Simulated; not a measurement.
Stretching the Li1–H2 bond in LiH (multiplicity 1 held). Energies count from the point at 1.591 Å.


R- and RO- levels are restricted; in cc, def2 and unpolarised 6-31G sets they are followed outwards from rest. U- levels take the lowest unrestricted solution at each point, which mixes spins at long bonds. Active spaces are followed from rest. Full CI gives the lowest state of the spin. With two correlated electrons CCSD equals full CI. Curves can end on different states.

Correlated levels freeze the cores.

Codes used: unnamed code (Gaussian basis) for Hartree–Fock, density functionals and correlated methods.

```csv
level,energy at R = 6.363 Å (kcal/mol)
R-PBE/cc-pVTZ,72.04
U-PBE/cc-pVTZ,53.29
R-r2SCAN/cc-pVTZ,77.91
U-r2SCAN/cc-pVTZ,54.95
U-B3LYP/cc-pVTZ,58.29
R-MP2/cc-pVTZ,79.46
U-CCSD(T)/cc-pVTZ,56.34
"SC-NEVPT2 on CASSCF(2,2)/cc-pVTZ",[?]
FCI/cc-pVTZ,56.35
```

Task: Fill in the missing entries.

Result: 
- SC-NEVPT2 on CASSCF(2,2)/cc-pVTZ, energy at R = 6.363 Å (kcal/mol): 51.56

Doubts at one or more of the structures used: a restricted determinant that unrestricted orbitals would lower (R-PBE/cc-pVTZ, R-r2SCAN/cc-pVTZ, R-MP2/cc-pVTZ); a spin-contaminated determinant (U-PBE/cc-pVTZ, U-r2SCAN/cc-pVTZ, U-B3LYP/cc-pVTZ, U-CCSD(T)/cc-pVTZ).

The program is a first-principles code.
